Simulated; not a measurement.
Program: an electronic-structure code.

input.yaml

```yaml
crystal:
  periodic: [false, false, false]
  atoms:
    - { symbol: Si, position_ang: [-0.54711, 0.533381, -0.251804] }
    - { symbol: Cl, position_ang: [1.279907, 0.337792, 0.740946] }
    - { symbol: H, position_ang: [-0.756723, -0.910816, -0.507173] }
basis:
  gaussian: { orbitals: def2-TZVP }
hamiltonian:
  xc: hf
md:
  timestep: 1.0
  n_steps: 25
  ensemble: nvt_langevin
  temperature: 30000.0
  initial_velocities: maxwell_boltzmann
  seed: 94697
  friction: 0.01
scf:
  lower_state_search: "off"
```

Launched with:

```bash
$ dft run input.yaml --threads 1 --pin off --max-ram 2048MiB --backend cpu --events-out ev --progress --plain --runs-dir out
```

Problem. What happens when this is run, and what is wrong with the input?

Solution. The starting temperature is far beyond what bonds survive. The program accepted the input, but its numbers aren't properties of this system. The run went to its last step.

```
md step     0: t =     0.00 fs  T = 20000.0 K  F+E_penalty+E_count = -20382.10694974 eV  E_kin = 7.755600 eV  (23 SCF iters)
md step     1: t =     1.00 fs  T = 16226.3 K  F+E_penalty+E_count = -20382.00940993 eV  E_kin = 6.292234 eV  (21 SCF iters)
md step     2: t =     2.00 fs  T = 14891.2 K  F+E_penalty+E_count = -20381.92075057 eV  E_kin = 5.774507 eV  (22 SCF iters)
md step     3: t =     3.00 fs  T = 15291.1 K  F+E_penalty+E_count = -20381.76709439 eV  E_kin = 5.929582 eV  (23 SCF iters)
md step     4: t =     4.00 fs  T = 13686.5 K  F+E_penalty+E_count = -20381.43962323 eV  E_kin = 5.307368 eV  (22 SCF iters)
md step     5: t =     5.00 fs  T = 12692.1 K  F+E_penalty+E_count = -20380.99864041 eV  E_kin = 4.921759 eV  (23 SCF iters)
md step     6: t =     6.00 fs  T = 11847.9 K  F+E_penalty+E_count = -20380.53908525 eV  E_kin = 4.594372 eV  (23 SCF iters)
md step     7: t =     7.00 fs  T = 16037.3 K  F+E_penalty+E_count = -20380.06677355 eV  E_kin = 6.218937 eV  (23 SCF iters)
md step     8: t =     8.00 fs  T = 16717.7 K  F+E_penalty+E_count = -20379.60983533 eV  E_kin = 6.482776 eV  (23 SCF iters)
md step     9: t =     9.00 fs  T = 16647.9 K  F+E_penalty+E_count = -20379.20135118 eV  E_kin = 6.455733 eV  (23 SCF iters)
md step    10: t =    10.00 fs  T = 16115.1 K  F+E_penalty+E_count = -20378.80911184 eV  E_kin = 6.249124 eV  (23 SCF iters)
md step    11: t =    11.00 fs  T = 16451.5 K  F+E_penalty+E_count = -20378.44040612 eV  E_kin = 6.379572 eV  (23 SCF iters)
md step    12: t =    12.00 fs  T = 15290.7 K  F+E_penalty+E_count = -20378.09749272 eV  E_kin = 5.929423 eV  (24 SCF iters)
md step    13: t =    13.00 fs  T = 12104.6 K  F+E_penalty+E_count = -20377.79791061 eV  E_kin = 4.693928 eV  (24 SCF iters)
md step    14: t =    14.00 fs  T =  9197.0 K  F+E_penalty+E_count = -20377.60700246 eV  E_kin = 3.566419 eV  (24 SCF iters)
md step    15: t =    15.00 fs  T =  9235.1 K  F+E_penalty+E_count = -20377.46840927 eV  E_kin = 3.581193 eV  (24 SCF iters)
md step    16: t =    16.00 fs  T = 10167.5 K  F+E_penalty+E_count = -20377.34086355 eV  E_kin = 3.942743 eV  (25 SCF iters)
md step    17: t =    17.00 fs  T = 10326.6 K  F+E_penalty+E_count = -20377.22997084 eV  E_kin = 4.004461 eV  (25 SCF iters)
md step    18: t =    18.00 fs  T =  7871.5 K  F+E_penalty+E_count = -20377.21111347 eV  E_kin = 3.052411 eV  (25 SCF iters)
md step    19: t =    19.00 fs  T =  8188.6 K  F+E_penalty+E_count = -20377.33178865 eV  E_kin = 3.175371 eV  (25 SCF iters)
md step    20: t =    20.00 fs  T = 10234.2 K  F+E_penalty+E_count = -20377.55295020 eV  E_kin = 3.968606 eV  (24 SCF iters)
md step    21: t =    21.00 fs  T = 12638.8 K  F+E_penalty+E_count = -20377.88981667 eV  E_kin = 4.901079 eV  (25 SCF iters)
md step    22: t =    22.00 fs  T = 13476.7 K  F+E_penalty+E_count = -20378.27395949 eV  E_kin = 5.225986 eV  (26 SCF iters)
md step    23: t =    23.00 fs  T = 10609.3 K  F+E_penalty+E_count = -20378.53599619 eV  E_kin = 4.114090 eV  (30 SCF iters)
md step    24: t =    24.00 fs  T =  8084.5 K  F+E_penalty+E_count = -20378.51496881 eV  E_kin = 3.135020 eV  (31 SCF iters)
md step    25: t =    25.00 fs  T =  5423.0 K  F+E_penalty+E_count = -20378.20521587 eV  E_kin = 2.102945 eV  (31 SCF iters)
Total energy: -20378.20521587 eV, -748.8852288398 hartree
Atom 0 at    -1.061277     1.241478    -0.384320 Å, force     4.349238    -1.975018    -0.853318 eV/Å
Atom 1 at     1.483720     0.102123     0.902188 Å, force    -1.290777     0.582676    -0.126417 eV/Å
Atom 2 at    -2.319853     1.810429    -0.418911 Å, force    -3.058461     1.392342     0.979735 eV/Å
Dipole moment:    -1.778801     0.797895    -0.729480 e Å
```

Timing: the run behind this (3 atoms in its input) took 14 s of wall time on one thread of Arm Neoverse V1, with a peak memory of 0.11 GiB. The host was shared, so the time is rough. The program was a development build.
